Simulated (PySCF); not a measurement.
# Broadened absorption spectrum of C3H7NO2

C₃H₇NO₂.
SMILES: `CC(C)[N+](=O)[O-]`

Computed, not measured: TDDFT B3LYP/def2-SVPD, vertical, gas phase, core orbitals frozen in the response (PySCF 2.14.0, density-fitted response routines). The structure is a single GFN2-xTB conformer in the gas phase; no vibrational or solvent corrections. Torsions of this conformer, `[CH3:1][CH:2]([CH3:3])[N+:4](=[O:5])[O-:6]`: C1–C2–N4–O5 -119°.

Broadening: Gaussians 0.3 eV wide at half height, area fixed by f = 4.319×10⁻⁹ ∫ε dν̃. The width is an assumption, not a result. The curve ends short of the highest state used, and states not computed would add to its high-energy end.

```tsv
E (eV)	ε (L mol⁻¹ cm⁻¹)
3.85	0
3.96	0
4.07	3
4.18	10
4.29	16
4.39	14
4.50	10
4.61	10
4.72	9
4.83	4
4.94	1
5.05	0
5.16	0
5.26	0
5.37	0
5.48	0
5.59	0
5.70	0
5.81	0
5.92	0
6.03	0
6.14	0
6.24	0
6.35	0
6.46	0
6.57	13
6.68	209
6.79	1576
6.90	5750
7.01	10593
7.11	11328
7.22	8591
7.33	4687
7.44	1540
7.55	375
7.66	529
```

**Question.** Where are the band maxima, and which computed states make them?

**Answer.** 288 nm (4.31 eV), ε about 16, made up of S1 (99%); 267 nm (4.64 eV), ε about 10, made up of S2 (95%); 175 nm (7.08 eV), ε about 12000, made up of S3 (76%) and S5 (21%) (ε in L mol⁻¹ cm⁻¹; maxima over ε = 5, shares over 10%). At its high-energy end, 7.66 eV, the curve is still rising (ε about 530, from S6). The states used: S1 4.30 eV (f 0.0002); S2 4.65 eV (f 0.0001); S3 7.03 eV (f 0.105); S4 7.09 eV (f 0.0032); S5 7.24 eV (f 0.059); S6 7.82 eV (f 0.012); S7 8.10 eV (f 0.0071); S8 8.26 eV (f 0.023).

**Question.** What would ε be at 7.08 eV, the highest of these maxima, with half the width (0.15 eV)?

**Answer.** About 15200 L mol⁻¹ cm⁻¹ against 11500, a factor of about 1.3; a lone state at its own centre would give exactly 2.

**Question.** On this curve, what absorbance would a 10⁻³ mol/L sample give at 280 nm over a 1 cm path?

**Answer.** 280 nm is 4.428 eV, where ε is about 12 L mol⁻¹ cm⁻¹, so A = ε c l ≈ 0.012 (Beer–Lambert, with the gas-phase spectrum and the assumed width).

**Question.** Coming from long wavelengths, where does ε first pass 100 L mol⁻¹ cm⁻¹?

**Answer.** At about 186 nm (6.65 eV), 2.35 eV above S1.

Time and hardware: the TDDFT B3LYP/def2-SVPD run behind this (13 atoms in its input) took 27 s of wall time on one thread (processor not recorded).
